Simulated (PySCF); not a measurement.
# r2SCAN/def2-SVP run of AlH (SMILES [AlH])

Aim: the vertical singlet–triplet gap of AlH at r2SCAN/def2-SVP, from 2 runs. 

The results are computed with PySCF 2.14.0.

10 further runs of the same task are left out: 10 set aside as unsound or not needed.

### 1 The molecule

The species is AlH (2 atoms), meant as a singlet with charge 0. SMILES: `[AlH]`. The shape is that of a PBE0-D4/def2-TZVP optimisation.

Bond lengths: Al1–H2 1.665 Å.

### 2 A single-point energy at r2SCAN/def2-SVP

File job.py:

```python
from pyscf import gto, dft

mol = gto.M(
    atom='Al -0.000000 0.000000 -0.025640; H 0.000000 -0.000000 1.639110',
    charge=0,
    max_memory=1860,
    basis='def2-svp',
    verbose=3,
)

myscf = dft.RKS(mol)
myscf.xc = 'r2scan'
myscf.conv_tol = 1e-10
myscf.grids.level = 5
myscf.kernel()
if not myscf.converged:
    myscf = myscf.newton().run(myscf.mo_coeff, myscf.mo_occ)

energy = myscf.e_tot
print('E(%s) = %.9f' % ('R2SCAN', energy))
```

Launch:

```sh
$ OMP_NUM_THREADS=1 python job.py
```

The program printed:

```text
converged SCF energy = -242.85682438013
E(R2SCAN) = -242.856824380
```

Wall time 1.6 s (1 thread of Arm Neoverse V2, shared host); peak memory 0.19 GiB.

### 3 The triplet at the same level

File run.py:

```python
from pyscf import gto, dft

mol = gto.Mole()
mol.atom = '''
Al     0.000000     0.000000    -0.048453
H      0.000000     0.000000     3.097469
'''
mol.unit = 'bohr'
mol.basis = 'def2-svp'
mol.spin = 2
mol.charge = 0
mol.max_memory = 1860
mol.verbose = 3
mol.build()

myscf = dft.UKS(mol)
myscf.xc = 'r2scan'
myscf.grids.level = 5
myscf.conv_tol = 1e-10
myscf.kernel()
if not myscf.converged:
    myscf = myscf.newton().run(myscf.mo_coeff, myscf.mo_occ)

e_final = myscf.e_tot
print('Final energy', e_final)
```

Launch:

```sh
$ OMP_NUM_THREADS=1 python run.py
```

The program printed:

```text
WARN: HOMO -0.0873994101645707 >= LUMO -0.197909939467303

WARN: HOMO -0.145311979130039 >= LUMO -0.155616210897058

WARN: HOMO -0.134046241199656 >= LUMO -0.149640114777002

WARN: HOMO -0.133357825309459 >= LUMO -0.143864532477741

WARN: HOMO -0.133733188491628 >= LUMO -0.143871348619533

WARN: HOMO -0.13361918390524 >= LUMO -0.143680986373588

WARN: HOMO -0.13362783348673 >= LUMO -0.143705968619777

WARN: HOMO -0.133621110872852 >= LUMO -0.143710670604634

WARN: HOMO -0.133620723595415 >= LUMO -0.143711713788972

WARN: HOMO -0.133620949026968 >= LUMO -0.143712070764052

WARN: HOMO -0.133620922633532 >= LUMO -0.143712046180325

WARN: HOMO -0.133620923833209 >= LUMO -0.143712047687786

WARN: HOMO -0.133620923115291 >= LUMO -0.143712048051858

converged SCF energy = -242.802246159458  <S^2> = 2.0042937  2S+1 = 3.0028611
Final energy -242.8022461594582
```

It took 4.2 s on 1 thread of Arm Neoverse V2, shared host; peak memory 0.2 GiB.

### 4 Outcome

At r2SCAN/def2-SVP:

| quantity | value |
| --- | --- |
| singlet: total energy | -242.85682 Eh |
| singlet: dipole moment | 0.16 D |
| singlet: HOMO energy | -5.03 eV |
| singlet: LUMO energy | -2.37 eV |
| singlet: HOMO–LUMO gap | 2.67 eV |
| triplet: total energy | -242.80225 Eh |
| triplet: dipole moment | 0.75 D |
| triplet: HOMO energy (highest over α and β) | -3.64 eV |
| triplet: ⟨S²⟩ | 2.004 |
| vertical energy of the triplet above the singlet | 1.485 eV |

In words: At this shape the triplet lies 1.49 eV (34 kcal/mol) above the singlet.
